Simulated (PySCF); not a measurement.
# Checking a proposed structure

A compound C₃H₃NO gives the data below (simulated from a calculation) and was assigned the structure `C#CC(N)=O`.

¹³C{¹H} NMR (computed): δ 164.8 (CH), 152.8 (CH), 110.7 (CH).

¹H NMR (500 MHz, computed): δ 8.68 (d, J = 1.8 Hz, 1H), 8.38 (d, J = 2.1 Hz, 1H), 6.55 (t, J = 2.0 Hz, 1H).

[PySCF 2.14.0 with density-fitted response routines: structure optimised with GFN2-xTB; B3LYP/pcJ-1 coupling constants; PBE0/pcSseg-1 with gauge-including orbitals; single conformer; isolated molecule; non-relativistic]

Shifts are taken against calculated references (same method and geometry level): ¹H and ¹³C against TMS.

Question: Compare with the shifts computed for the proposed structure, pairing carbons in order of shift.

Answer: Atom-mapped SMILES (the numbers label the heavy atoms): `[CH:1]#[C:2][C:3]([NH2:4])=[O:5]`. Hydrogens are named by the atom that carries them.

| atom | computed for proposal | given list | difference |
| --- | --- | --- | --- |
| C3 | 153.4 | 164.8 | -11.4 |
| C2 | 81.0 | 152.8 | -71.8 |
| C1 | 80.2 | 110.7 | -30.5 |

The rms difference is 45.5 ppm and the largest -71.8 ppm at C2 (alkyne carbon). The carbon types in order of shift don't match either: C, C, CH for the proposal against CH, CH, CH in the data. The proposal doesn't fit.

Question: Which isomer fits?

Answer: `c1ccon1`.

- Carbon types of the structure: 3 × CH, which accounts for all hydrogens.
- δC 164.8: aromatic CH next to the ring oxygen.
- δC 152.8: aromatic CH next to a ring nitrogen; the adjacent pyridine-type nitrogen withdraws density from it.
- δC 110.7: aromatic CH.
- δH 8.68: hydrogen on an aromatic CH next to the ring oxygen; it sits in the deshielding region of the aromatic ring current.

This is the structure that produced the data.

Multiplet labels drop couplings under 1 Hz and merge nearly equal ones. Unscaled 3J(H,H) at this level run about 10 % above measured values. Shifts are as computed. Against solution values, carbons near 30 ppm lie about +3 ppm off and those near 130 ppm about +5 ppm. Of 1211 compounds with measured shifts, 218 miss one by over three times the rms of a fit or turn the order of signals round; such compounds aren't used in these exercises.

Wall times with 8 atoms in the input: PBE0/pcSseg-1 NMR shielding (2 runs), 5.4 to 5.8 s each; B3LYP/pcJ-1 indirect spin-spin coupling, 17 s. They ran on one thread (processor not recorded). This isn't a like-for-like benchmark.
